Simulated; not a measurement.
Input file:

```yaml
crystal:
  periodic: [false, false, false]
  atoms:
    - {symbol: Al, position_ang: [-1.999692, 0.029322, 0.000000]}
    - {symbol: H, position_ang: [-2.792615, 1.402706, 0.000000]}
    - {symbol: H, position_ang: [-2.792616, -1.344062, 0.000000]}
    - {symbol: H, position_ang: [0.482308, 0.029322, 0.000000]}
    - {symbol: Si, position_ang: [1.922308, 0.029322, 0.000000]}
    - {symbol: H, position_ang: [2.534488, -0.844962, 1.090012]}
    - {symbol: H, position_ang: [2.534488, -0.844962, -1.090012]}
basis:
  gaussian: {orbitals: def2-SVP}
magnetization: {spin_polarized: false}
correlation: {method: ccsd_t, frozen_orbitals: {Al: 20}}
scf: {lower_state_search: full}
output: {forces: true}
```

```sh
$ dft run in.yaml --threads 1 --pin off --events-out ev --progress --plain --max-ram 2393MiB
```

Q: What does the program do with this input?

A: Refused. The input was made wrong on purpose (wrong frozen-orbital counts), so the run isn't a sound calculation of what was asked.
```
Error: "frozen_orbitals" has no count for H
```

Cost: the CCSD(T)/def2-SVP run behind this (7 atoms in its input) lasted 0.06 s of wall time on one thread of AMD EPYC 9B14. The host was shared, and the program was a development build.
